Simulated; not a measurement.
# A barrier at the coupled-cluster level

Start structure (MgH$_{3}$ClO, singlet), relaxed at PBE0-D4/def2-TZVP:

```xyz
6
angstrom
Mg -0.5464 -0.2651 -0.4096
O -0.0650 -0.8619 1.1962
Cl -1.3188 0.2870 -2.3781
H 1.1498 1.0049 0.1926
H 1.0291 1.3336 -0.4781
H -0.2488 -1.4985 1.8769
```

The step: MgHClO ([OH][Mg][Cl]) + H₂ → MgHCl ([MgH][Cl]) + H₂O (still joined by a long Mg–O bond); bonds formed: Mg1–H5, O2–H4; bonds broken: H4–H5; bonds weakened to dative contacts: Mg1–O2. Basis: def2-TZVPP and def2-QZVPP; cores frozen in the correlated methods. The outer core shell of Li, Na, Mg and K is correlated. The def2 sets are not built for correlating such inner shells, so the correlated values are less sure here. Extrapolation: Hartree–Fock as exp(−7.88 √X), correlation as X^−2.97. Energies below are by CCSD(T) at an estimated basis limit (MP2 extrapolated from triple and quadruple zeta, plus CCSD(T) − MP2 in triple zeta).

Problem. What are the electronic barrier and the energy of the step, from the start structure to the end structure? (An estimate is asked for; the value comes from the calculation.)

Solution. The calculation gives: Barrier 0.820 eV; step energy 0.260 eV (uphill); reverse barrier, their difference, 0.560 eV. Barrier and step energy count from the start structure, the reverse barrier from the end structure.

The saddle point: One imaginary mode of 1098i cm⁻¹.
| pair | start (Å) | saddle (Å) | end (Å) |
| --- | --- | --- | --- |
| Mg1–H5 | 2.25 | 1.88 | 1.70 |
| O2–H4 | 2.44 | 1.20 | 0.96 |
| Mg1–O2 | 1.78 | 1.90 | 2.06 |
| H4–H5 | 0.76 | 1.07 | 3.60 |

Zero-point energy (harmonic, PBE0-D4): ZPE is 0.756 eV at the start and 0.731 eV at the saddle, so the barrier goes from 0.820 to 0.795 eV.

The T1 diagnostic stays at or below 0.011.

Labels in which every atom is bracketed show which atoms are joined, not bond orders.

For scale, one of the runs: CCSD(T)/def2-TZVPP, 147 basis functions, launched by `dft run in.yaml --threads 2 --pin off --events-out ev --progress --plain --max-ram 4352MiB`. The run took 25 s on 2 CPU threads of an Arm Neoverse V1 (shared host), with 1 GiB of host memory at its peak.
